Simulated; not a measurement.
How the smallest direct gap on the k points sampled of InAgO2 (R-3m, No. 166) moves with the method

No measured value is used here.

```tsv
level (code)	value (eV)
LDA	1.00
PBE	1.10
PBE+SOC	1.07
PBEsol	1.02
PBEsol+SOC	0.99
r²SCAN	1.55
r²SCAN+SOC	1.52
B3LYP (VWN-RPA form)	2.92
HSE06+SOC	2.55
PBE0	3.29
r²SCAN0	3.62
r²SCANh	2.36
```

At these levels the smallest gap is indirect and lower: LDA 0.29, PBE 0.37, PBE+SOC 0.36, PBEsol 0.29, PBEsol+SOC 0.28, r²SCAN 0.76, r²SCAN+SOC 0.75, B3LYP (VWN-RPA form) 2.05, HSE06+SOC 1.65, PBE0 2.36, r²SCAN0 2.67, r²SCANh 1.50 eV. Computed values are for a static lattice. Spin–orbit coupling is included only where a level's name says +SOC; with heavier elements it mostly lowers gaps and can invert bands.  Values are at the measured cell. Cutoffs and k meshes differ between the levels. The program's density-functional and Hartree–Fock values are scalar-relativistic unless marked +SOC, with PAW data made under PBE.

The program is a code for electronic structure.
